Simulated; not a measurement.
# BH3NS: harmonic frequencies at the relaxed geometry from a Python script

At which frequencies does BH3NS vibrate? Wanted for BH3NS: harmonic frequencies at the relaxed geometry. SMILES: N[B]S.

Computed with an electronic-structure code, driven from Python. Level of theory: Hartree-Fock/def2-SVP.

## Step 1: The system

Bond lengths: N1–B2 1.466 Å, B2–S3 1.857 Å, N1–H4 1.015 Å, N1–H5 1.037 Å, S3–H6 1.426 Å. Angles: N1–B2–S3 119.8°, B2–N1–H4 109.7°, B2–N1–H5 112.0°, H4–N1–H5 103.2°, B2–S3–H6 92.8°.

The script holds or builds the structure itself.

## Step 2: Script

File freq_bh3ns.py:

```python
'''Harmonic frequencies of BH3NS at its relaxed geometry.'''

import itertools

import dft as az
from ase.data import atomic_numbers, covalent_radii
import numpy as np

geometry_ang = [
    ('N', [-0.8209, 0.325, -0.6495]),
    ('B', [-0.3643, -0.6469, 0.3491]),
    ('S', [0.6929, -0.0841, 1.7678]),
    ('H', [-1.3365, -0.1536, -1.3807]),
    ('H', [-0.0296, 0.7569, -1.1626]),
    ('H', [1.9004, -0.2613, 1.0297]),
]
geometry = az.Crystal.molecule()
for symbol, xyz in geometry_ang:
    geometry = geometry.atom(symbol, xyz)

model = geometry.calculation().basis(gaussian='def2-SVP').functional('HF').spin('collinear', total=1)
symbols = [site.symbol for site in geometry.cartesian_sites]
start = np.array([site.position_ang for site in geometry.cartesian_sites], dtype=float)
summary = model.relax(force_tolerance=0.003).run(threads=1).report
end = np.array(summary['positions_ang'])

# pairs closer than 1.2 times the sum of covalent radii, before or after
radius = [covalent_radii[atomic_numbers[s]] for s in symbols]
span = lambda where, i, j: np.linalg.norm(where[i] - where[j])
bonded = [(i, j) for i, j in itertools.combinations(range(len(symbols)), 2) if min(span(start, i, j), span(end, i, j)) < 1.2 * (radius[i] + radius[j])]
print('pair        before    after (A)')
for i, j in bonded:
    print(f'{symbols[i]}{i}-{symbols[j]}{j}'.ljust(10), f'{span(start, i, j):8.4f} {span(end, i, j):8.4f}')

# same settings at the minimum
minimum = az.Crystal.molecule()
for symbol, place in zip(symbols, end):
    minimum = minimum.atom(symbol, place.tolist())
vibrating = minimum.calculation()
vibrating = vibrating.basis(gaussian='def2-SVP')
vibrating = vibrating.functional('HF')
vibrating = vibrating.spin('collinear', total=1)
vibrating = vibrating.phonons(temperatures=(100, 500, 100))
vib = vibrating.run(threads=1).report['vibrations']
sums = vib['harmonic_sums']
modes = [m['omega_inv_cm'] for m in sums['modes_at_gamma'] if m['rigid_motion'] == 'no']
for number, w in enumerate(modes, start=1):
    print(f'mode {number:2d} {w:9.1f} 1/cm {w / 8065.544 * 1000:8.2f} meV')
print('imaginary modes:', sum(w < 0 for w in modes), ' zero-point energy:', round(sums['zero_point_energy_ev'], 4), 'eV')
print('T (K)   F_vib (eV)   S_vib (meV/K)   C_vib (meV/K)')
for row in zip(sums['temperatures_k'], sums['vibrational_free_energy_ev'], vib['entropy_ev_per_k'], vib['heat_capacity_ev_per_k']):
    print(f'{row[0]:6.1f} {row[1]:11.4f} {1000 * row[2]:13.4f} {1000 * row[3]:15.4f}')
```

## Step 3: What the engine is handed

The engine receives this input (first run):

```yaml
crystal:
  periodic: [false, false, false]
  atoms:
    - { symbol: "N", position_ang: [-0.8209, 0.325, -0.6495] }
    - { symbol: B, position_ang: [-0.3643, -0.6469, 0.3491] }
    - { symbol: S, position_ang: [0.6929, -0.0841, 1.7678] }
    - { symbol: H, position_ang: [-1.3365, -0.1536, -1.3807] }
    - { symbol: H, position_ang: [-0.0296, 0.7569, -1.1626] }
    - { symbol: H, position_ang: [1.9004, -0.2613, 1.0297] }
basis:
  gaussian:
    orbitals: def2-SVP
hamiltonian:
  xc: hf
magnetization:
  spin_polarized: true
  initial_magnetization: 1.0
relax:
  f_tol: 0.003
```

## Step 4: Running it

Command:

```
python freq_bh3ns.py
```

What it wrote:

```text
pair        before    after (A)
N0-B1        1.4664   1.3850
N0-H3        1.0147   0.9992
N0-H4        1.0373   1.0015
B1-S2        1.8566   1.8121
S2-H5        1.4263   1.3411
mode  1     324.6 1/cm    40.25 meV
mode  2     349.7 1/cm    43.36 meV
mode  3     521.6 1/cm    64.67 meV
mode  4     550.2 1/cm    68.21 meV
mode  5     699.3 1/cm    86.70 meV
mode  6     858.8 1/cm   106.48 meV
mode  7    1074.5 1/cm   133.22 meV
mode  8    1413.7 1/cm   175.27 meV
mode  9    1723.3 1/cm   213.66 meV
mode 10    2801.8 1/cm   347.37 meV
mode 11    3792.1 1/cm   470.16 meV
mode 12    3902.8 1/cm   483.89 meV
imaginary modes: 0  zero-point energy: 1.1166 eV
T (K)   F_vib (eV)   S_vib (meV/K)   C_vib (meV/K)
 100.0      1.1165        0.0088          0.0375
 200.0      1.1125        0.0798          0.1885
 300.0      1.0995        0.1826          0.3218
 400.0      1.0759        0.2897          0.4228
 500.0      1.0417        0.3927          0.5000
```

It took 23 s on 1 thread of Arm Neoverse V2, shared host; peak memory 0.2 GiB.

## Step 5: Inputs of later runs

The engine's inputs for the other runs:

Run 2, against run 1:

```diff
@@ -4,6 +4,6 @@
-    - { symbol: "N", position_ang: [-0.8209, 0.325, -0.6495] }
-    - { symbol: B, position_ang: [-0.3643, -0.6469, 0.3491] }
-    - { symbol: S, position_ang: [0.6929, -0.0841, 1.7678] }
-    - { symbol: H, position_ang: [-1.3365, -0.1536, -1.3807] }
-    - { symbol: H, position_ang: [-0.0296, 0.7569, -1.1626] }
-    - { symbol: H, position_ang: [1.9004, -0.2613, 1.0297] }
+    - { symbol: "N", position_ang: [-0.6189092221905488, 0.0810785956147998, -0.7526399935451757] }
+    - { symbol: B, position_ang: [-0.5710546601102049, -0.4583323917097997, 0.5221045838740805] }
+    - { symbol: S, position_ang: [0.7998033690369576, -0.4642513940965684, 1.7071603342987152] }
+    - { symbol: H, position_ang: [-1.4365307174318205, 0.025363994529896915, -1.324244385366389] }
+    - { symbol: H, position_ang: [0.14578095673638675, 0.5579197629536614, -1.1895289828777658] }
+    - { symbol: H, position_ang: [1.7229102739592304, 0.19422143270800996, 0.9909484436165343] }
@@ -18,2 +18,5 @@
-relax:
-  f_tol: 0.003
+phonons:
+  temperatures:
+    t_min: 100.0
+    t_max: 500.0
+    t_step: 100.0
```

## Step 6: Run by run

From the records of these 2 runs:

```tsv
run	kind of run	energy from run 1 (eV)	<S²>	SCF cycles in all	CPU time (s)
1	relaxation	0.0000	0.76	76	7.8
2	phonons	0.0000	0.76	236	15
```

## Step 7: The relaxation of run 1, step by step

Step by step:

| step | E - E(step 1) (eV) | largest force component (eV/Å) |
| --- | --- | --- |
| 1 | 0.0000 | 2.3028 |
| 2 | -0.4065 | 2.5280 |
| 3 | -0.6087 | 1.7688 |
| 4 | -0.9077 | 0.6787 |
| 5 | -1.0093 | 0.1221 |
| 6 | -1.0228 | 0.2913 |
| 7 | -1.0263 | 0.0880 |
| 8 | -1.0270 | 0.0134 |
| 9 | -1.0271 | 0.0031 |
| 10 | -1.0271 | 0.0009 |

Step 1 is the start.

Before: Bond lengths: N1–B2 1.466 Å, B2–S3 1.857 Å, N1–H4 1.015 Å, N1–H5 1.037 Å, S3–H6 1.426 Å. Angles: N1–B2–S3 119.8°, B2–N1–H4 109.7°, B2–N1–H5 112.0°, H4–N1–H5 103.2°, B2–S3–H6 92.8°.

After: Bond lengths: N1–B2 1.385 Å, B2–S3 1.812 Å, N1–H4 0.999 Å, N1–H5 1.001 Å, S3–H6 1.341 Å. Angles: N1–B2–S3 129.0°, B2–N1–H4 122.2°, B2–N1–H5 124.1°, H4–N1–H5 113.7°, B2–S3–H6 99.8°.

## Step 8: Harmonic frequencies

Frequencies (cm⁻¹; negative: imaginary): 325, 350, 522, 550, 699, 859, 1075, 1414, 1723, 2802, 3792, 3903.

## Step 9: What came out

| quantity | value |
| --- | --- |
| runs compared | 2 |
| moves of the relaxation of run 1 | 9 |
| energy gained in run 1 | 1.027 eV |
| last largest force component of run 1 | 0.0009 eV/Å |
| highest frequency | 3903 cm⁻¹ |
| imaginary modes | 0 |
| zero-point energy | 1.117 eV |

What this shows: Run 1: After 9 moves the largest shift is 0.490 Å, of atom 6 (H). All frequencies are real, so the geometry is a minimum. The values are harmonic; measured fundamentals also hold anharmonic shifts, mostly downward for stretches. What to keep in mind:
- The frequencies are harmonic and unscaled, in a modest basis.
- The run takes the species as open-shell (spin multiplicity 2), which needn't be its ground state.
- The result belongs to the one conformer reached from this start, and soft torsions count as harmonic oscillators.
